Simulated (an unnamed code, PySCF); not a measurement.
Molecule: C₄H₈O, net charge 0, singlet state. 
Structure (B3LYP-D3(BJ)/def2-TZVP (unnamed code) minimum search):
SMILES: C(=O)C(C)C
```xyz
13

C     -0.9868    -1.0345    -0.5714
C      0.2349    -0.1271    -0.5322
C      1.5114    -0.8618    -0.0973
C      0.0326     1.0792     0.3547
O     -0.9610     1.3209     0.9886
H     -1.1896    -1.4491     0.4171
H     -1.8755    -0.4871    -0.8844
H     -0.8250    -1.8619    -1.2638
H      0.4211     0.2867    -1.5337
H      1.7453    -1.6630    -0.7989
H      2.3703    -0.1888    -0.0571
H      1.3812    -1.3061     0.8917
H      0.9065     1.7668     0.3973
```

PBE beside other levels, property by property. Valence correlation only, unless marked. UHF or UKS for open shells. No spin-orbit coupling. Non-relativistic. Basis-set limits of correlation are two-point, X^-3; Hartree-Fock from the larger set. [CCSD(T)-MP2]/basis is that difference in the basis named. Rows marked 298 K are enthalpies with B3LYP-D3(BJ) harmonic zero-point and thermal terms from PySCF. Enthalpies of formation rest on the atoms' values in the G2/97 table (older ones for B and Si), with no core term in the frozen-core levels. The coupled-cluster column (unnamed code) is a level with limits of its own: RI-MP2/CBS(cc-pVTZ,cc-pVQZ)+[CCSD(T)-MP2]/cc-pVTZ.

```csv
property,PBE/def2-TZVPD (unnamed code),SVWN5/def2-TZVPD (unnamed code),wB97M-V/def2-TZVPD (unnamed code),CCSD(T)/cc-pVTZ (unnamed code),coupled cluster,measured
"C-C bond dissociation enthalpy, 298 K, to C[CH]C + [CH]=O (kcal/mol)",76.2,93.5,81.4,81.0,82.8,-
enthalpy of formation at 298 K by atomisation (kcal/mol),-73.4,-229.7,-51.3,-20.9,-49.9,-51.6
```

Measured values: CRC Handbook, as tabulated in the package chemicals; they hold spin-orbit effects, and any other conformers, which all levels lack, and core correlation, which the frozen-core levels lack. This is an older compilation, not checked against later work.

As the rows show:
- C-C bond dissociation enthalpy, 298 K, to C[CH]C + [CH]=O: PBE lies 6.6 kcal/mol below coupled cluster.
- enthalpy of formation at 298 K by atomisation: PBE lies 21.8 kcal/mol below the measured value.
